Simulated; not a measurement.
Cartesian coordinates (Å):
```xyz
8

C     -0.7683     0.1019    -0.0146
C      0.7756    -0.0930     0.0131
O      1.4740     1.0269    -0.1754
H     -1.0682     0.5229    -0.9808
H     -1.0627     0.8134     0.7652
H     -1.3064    -0.8472     0.1450
H      0.9807    -0.6168     0.9998
H      0.9753    -0.9082    -0.7522
```
Charge -1, spin multiplicity 1.

Computed with frozen-core CCSD(T)/aug-cc-pVTZ // B3LYP-D3(BJ)/def2-TZVPD run with an electronic-structure code.

```json
{
  "HF energy": "-153.51181 Ha",
  "MP2 correlation energy": "-0.63293 Ha"
}
```

### Question
Estimate the CCSD correlation energy, the (T) correction, the total energy and the T1 diagnostic.

### Answer

| Item | Value |
|---|---|
| CCSD correlation energy | -0.65185 Ha |
| (T) correction | -0.02800 Ha |
| CCSD(T) total energy | -154.19165 Ha |
| T1 diagnostic | 0.019 |
